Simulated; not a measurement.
The input, for the program:

```yaml
crystal:
  periodic: [false, false, false]
  atoms:
    - {symbol: Al, position_ang: [-0.291626, 0.000000, 0.345181]}
    - {symbol: Al, position_ang: [0.253510, 0.000000, -2.275663]}
    - {symbol: H, position_ang: [0.038116, 0.000000, 1.930481]}
basis:
  gaussian: {orbitals: 6-31G, point_charges: [{charge: 1.00, position_ang: [3.538, -0.937, 0.069]}]}
magnetization: {spin_polarized: false, initial_magnetization: 1}
correlation: {active_space: {window: {electrons: 3, orbitals: 6}, fixed_orbitals: true, states: [{multiplicity: 2, weights: [1, 0.5, 0.5, 0.5]}]}}
```

```sh
$ dft run in.yaml --threads 1 --pin off --events-out ev --progress --plain --max-ram 2393MiB
```

Log:

```
543 factors; integrals over basis functions are off by at most 1.7e-7 eV
mean field evaluation 1: about -13178.1184 eV, gradient 6.8e0 eV
mean field evaluation 2: about -13178.1202 eV, gradient 6.8e0 eV
mean field evaluation 4: about -13178.5849 eV, gradient 8.3e-1 eV
mean field evaluation 8: about -13178.6037 eV, gradient 3.8e-2 eV
mean field evaluation 16: about -13178.3258 eV, gradient 8.2e-1 eV
mean field evaluation 32: about -13178.0486 eV, gradient 4.2e-1 eV
mean field -13178.60375251 eV, -484.3047551261 hartree, gradient 9.6e-6 eV, S^2 0.750000; 6 other end points of the search recorded, 0 dependent functions left out
reference -13178.60375251 eV, -484.3047551261 hartree; 14, 13 occupied and 14, 15 virtual orbitals, 543 factors
state -13178.93678727 eV, -484.3169939279 hartree
state -13178.31626475 eV, -484.2941901460 hartree
state -13177.56338699 eV, -484.2665223984 hartree
state -13177.08920352 eV, -484.2490964774 hartree
Total energy: -13178.16848596 eV, -484.2887593755 hartree
```

The total printed last is the weighted mean of the 4 states, 0.768 eV above the lowest of them, and is no single state's energy.

Ran on 1 thread of Intel Xeon, shared host: 2.1 s wall, 0.19 GiB peak host memory.
